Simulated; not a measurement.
## Cost against result

The pair of CO (SMILES [C-]#[O+], atoms 1–2) and CH$_{3}$NO (SMILES NC=O, atoms 3–8), both closed shells, in one local arrangement (a lower one may exist), relaxed at PBE0-D4/def2-TZVP:

```tsv
atom	x (Å)	y (Å)	z (Å)
C1	-0.1404	-0.3728	-2.4195
O2	0.3963	0.1420	-3.2600
N3	-0.5033	-0.4745	0.8792
C4	0.3933	0.5237	1.0081
O5	0.9619	1.0660	0.0896
H6	-0.7317	-0.8092	-0.0437
H7	-0.9421	-0.8843	1.6827
H8	0.5660	0.8092	2.0636
```

Interaction energies are counterpoise-corrected; the time is that of the whole pair.

Basis: as named in each row; cores frozen in the correlated methods. B3LYP uses VWN-RPA correlation. Extrapolation: Hartree–Fock as exp(−7.88 √X), correlation as X^−2.97.

Times are rough, for one single point on 4 threads of a shared host (Arm Neoverse V1).

The estimate by CCSD(T) at an estimated basis limit (MP2 extrapolated from triple and quadruple zeta, plus CCSD(T) − MP2 in triple zeta) is -0.100 eV.

| method | basis | time (s) | interaction energy (eV) | method less estimate |
| --- | --- | --- | --- | --- |
| HF | STO-3G | under 1 | -0.047 | 0.053 |
| PBE-D4 | STO-3G | under 1 | -0.166 | -0.067 |
| SPW92 | def2-SVP | under 1 | -0.197 | -0.097 |
| B3LYP-D4 | 6-31G | under 1 | -0.141 | -0.041 |
| PBE-D4 | def2-SVP | under 1 | -0.136 | -0.036 |
| PBE0-D4 | def2-SVP | under 1 | -0.120 | -0.021 |
| PBE-D4 | def2-TZVPPD | 2 | -0.127 | -0.027 |
| revPBE-D4 | def2-TZVPPD | 2 | -0.102 | -0.003 |
| BLYP-D4 | def2-TZVPPD | 2 | -0.104 | -0.004 |
| wB97M-V | def2-SVP | 2 | -0.104 | -0.004 |
| PBE0-D4 | def2-TZVPPD | 2 | -0.114 | -0.014 |
| B3LYP-D4 | def2-TZVPPD | 2 | -0.106 | -0.006 |
| HSE06-D4 | def2-TZVPPD | 2 | -0.114 | -0.014 |
| CCSD(T) | def2-SVP | 2 | -0.051 | 0.048 |
| r2SCAN-D4 | def2-TZVPPD | 3 | -0.110 | -0.011 |
| B2PLYP | def2-TZVPPD | 4 | -0.072 | 0.028 |
| wB97X-V | def2-TZVPPD | 6 | -0.104 | -0.004 |
| B97M-V | def2-TZVPPD | 6 | -0.118 | -0.018 |
| wB97M-V | def2-TZVPPD | 6 | -0.099 | 0.000 |
| MP2 | def2-QZVPPD | 15 | -0.100 | 0.000 |
| CCSD(T) | def2-TZVPPD | 120 | -0.089 | 0.010 |

No T1 diagnostic of these runs exceeds 0.020.
